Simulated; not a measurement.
**Surface energy of the (110) face (lowest termination tried) of rock-salt TiN at several levels of theory**

No measured value is used here.

```
level (code)     value (J/m²)
---------------  ------------
PBE              ___
PBEsol          3.02
r²SCAN          2.96
HSE06           2.79
```

Question: Some entries are withheld; supply them.

Answer: 
- PBE, value (J/m²): 2.66

Computed faces are unreconstructed. HSE06: exact exchange on metals is sensitive to the k mesh and can open a false gap. HSE06: the run warned that the count of filled bands differs between k points. Each level is taken at its own relaxed cell. The program's density-functional and Hartree–Fock values are scalar-relativistic unless marked +SOC, with PAW data made under PBE.
